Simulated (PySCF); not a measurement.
**wB97M-V/aug-cc-pVQZ (nlc grid 1) run of Cl2 (chlorine)**

What is the vertical singlet–triplet gap of Cl2 (chlorine) at wB97M-V/aug-cc-pVQZ (nlc grid 1)? 

Program for the calculation: PySCF 2.14.0.

## (1) The molecule

Cl2 has 2 atoms, charge 0, and is taken as a singlet. As SMILES, `ClCl`. The coordinates come from a GFN2-xTB relaxation.

Bond lengths: Cl1–Cl2 2.016 Å.

## (2) A single-point energy at wB97M-V/aug-cc-pVQZ (nlc grid 1)

calc.py

```python
from pyscf import gto, dft

system = gto.Mole()
system.atom = 'Cl 0.859850 -0.286310 0.440860; Cl -0.859850 0.286310 -0.440860'
system.verbose = 3
system.max_memory = 1860
system.spin = 0
system.charge = 0
system.basis = 'aug-cc-pvqz'
system.build()

ks = dft.RKS(system)
ks.xc = 'wb97m-v'
ks.nlcgrids.level = 1
ks.grids.level = 4
ks.conv_tol = 1e-10
ks.kernel()
if not ks.converged:
    ks = ks.newton().run(ks.mo_coeff, ks.mo_occ)

energy = ks.e_tot
print('Final energy', energy)
```

Run with:

```console
$ OMP_NUM_THREADS=1 python calc.py
```

The program printed:

```text
converged SCF energy = -920.370125426924
Final energy -920.370125426924
```

Wall time 90 s (1 thread of Arm Neoverse V1, shared host); peak memory 1.3 GiB.

## (3) The triplet

geometry.xyz

```xyz
2
Cl2
Cl     0.859850    -0.286310     0.440860
Cl    -0.859850     0.286310    -0.440860
```

calc.py

```python
from pyscf import gto, dft

molecule = gto.M(
    atom='geometry.xyz',
    max_memory=1860,
    spin=2,
    basis='aug-cc-pvqz',
    verbose=3,
)

mf = dft.UKS(molecule, xc='wb97m-v')
mf.nlcgrids.level = 1
mf.conv_tol = 1e-10
mf.grids.level = 4
mf.kernel()
if not mf.converged:
    mf = mf.newton().run(mf.mo_coeff, mf.mo_occ)

e_final = mf.e_tot
print('E(%s) = %.9f' % ('WB97M-V', e_final))
```

Run with:

```console
$ OMP_NUM_THREADS=1 python calc.py
```

The program printed:

```text
WARN: HOMO -0.156569416569191 >= LUMO -0.350991887199908

converged SCF energy = -920.259962229156  <S^2> = 2.006244  2S+1 = 3.0041598
E(WB97M-V) = -920.259962229
```

Wall time 2.2 min (1 thread of Arm Neoverse V1, shared host); peak memory 1.3 GiB.

## (4) Results

Level: wB97M-V/aug-cc-pVQZ (nlc grid 1).

```
                                        quantity          value
                           singlet: total energy  -920.37013 Eh
                          singlet: dipole moment         0.00 D
                            singlet: HOMO energy      -11.07 eV
                            singlet: LUMO energy       -1.17 eV
                          singlet: HOMO–LUMO gap        9.91 eV
                           triplet: total energy  -920.25996 Eh
                          triplet: dipole moment         0.00 D
     triplet: HOMO energy (highest over α and β)       -8.08 eV
      triplet: LUMO energy (lowest over α and β)       -4.06 eV
                                   triplet: ⟨S²⟩          2.006
vertical energy of the triplet above the singlet       2.998 eV
```

At this shape the triplet lies 3.00 eV (289 kJ/mol) above the singlet.
